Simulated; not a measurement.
Chalcopyrite CdSnP2 was calculated with r²SCAN+rVV10 (PAW).

Run with plane-wave cutoff 560 eV, 8×8×8 k mesh, Fermi–Dirac smearing 0.01 eV, scalar-relativistic PAW data made under PBE.

Shape and atoms are relaxed at each volume.

Pressure at four volumes; x = ln(V/25.225 Å³). One pressure is withheld.

| V (Å³/atom) | x | P (GPa) |
|---|---|---|
| 24.216 | -0.0408 | ? |
| 24.721 | -0.0202 | 1.41 |
| 25.225 | 0.0000 | -0.02 |
| 26.234 | 0.0392 | -2.43 |

Q: Pass a parabola P(x) through the three rows shown, estimate the bulk modulus and its pressure derivative near zero pressure, and predict the withheld pressure.

A: Slopes between the rows: (-0.02 − (1.41))/(0.0000 − (-0.0202)) = -70.79 and (-2.43 − (-0.02))/(0.0392 − (0.0000)) = -61.48 GPa. Their difference over the span 0.0594 is c = 9.31/0.0594 = 156.7 GPa, so P(x) = 1.41 + (-70.79)(x − (-0.0202)) + 156.7 (x − (-0.0202))(x − (0.0000)). At the middle row B = −dP/dx = −[-70.79 + 156.7 × 0.0202] = 67.6 GPa, and B′ = dB/dP = 2c/B = 4.6. At x = -0.0408 the parabola gives 3.00 GPa; the run gives 3.00 GPa. The Birch–Murnaghan fit to the energies at all volumes has B0 = 67.5 GPa and B′ = 4.6.

Note: the relaxation could not lower the start's symmetry, so the cell can be a saddle point above a distorted one.

Spin–orbit coupling is not included.
